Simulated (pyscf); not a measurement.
hydrogen fluoride (HF) + HO–Ti(F)(F)–F → F–Ti(F)(F)–F + water (H₂O), a four-centre exchange (singlet surface; F–H, O–Ti broken, F–Ti, H–O formed). Single points on ωB97X-D3(BJ)/def2-SVP structures (PySCF, gas phase). Energies in eV from the separated reactants.

Small-basis levels: PySCF, no dispersion term, spherical d functions. 

In single points MP2/6-31G*+LANL2DZ puts the saddle at -0.35 eV and the reaction energy at -0.67 eV. Should these be trusted to within a few kcal/mol? Compare with ωB97M-D3(BJ)/def2-TZVP.

ωB97M-D3(BJ)/def2-TZVP gives ΔE‡ = -0.04 eV and ΔE = -0.42 eV. MP2/6-31G*+LANL2DZ lies 0.31 eV under it in the barrier and 0.25 eV under it in the reaction energy, so on this step it does not hold to within 0.13 eV. ωB97M-D3(BJ)/def2-TZVP has limits of its own. On the reactant side the descent ends in an adduct with a F–Ti contact, 0.30 eV under the separated species and 0.23 eV under the saddle at ωB97X-D3(BJ)/def2-TZVP. On the product side the descent ends in an adduct with a O–Ti contact (not fully relaxed), 0.63 eV under the separated species and 0.97 eV under the saddle at ωB97X-D3(BJ)/def2-TZVP. At ωB97M-D3(BJ) the saddle lies under the separated reactants, which points to a path from their complex (located at ωB97X-D3(BJ) alone). What is counted as formed (F–Ti) is already present as a longer contact in the reactant adduct; forming that adduct is a step of its own. What is counted as broken (O–Ti) persists as a longer contact in the product adduct; parting that adduct is a step of its own. One saddle was located; it need not be the lowest between these sides.
